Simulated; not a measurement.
## How the Voigt–Reuss–Hill shear modulus of α-quartz (SiO2) moves with the method

No measured value is used here.

| level (code) | value (GPa) | cell (Å³/atom) |
|---|---|---|
| LDA | 38.3 | 12.22 |
| PBE | 42.3 | 13.38 |
| PBEsol | 39.7 | 12.84 |
| r²SCAN | 44.2 | 12.62 |
| HSE06 | ___ | 13.07 |

Q: Fill in the missing entries.

A: 
- HSE06, value (GPa): 44.7

Each level is taken at its own relaxed cell. Cutoffs differ between the levels. The program's density-functional and Hartree–Fock values are scalar-relativistic unless marked +SOC, with PAW data made under PBE.
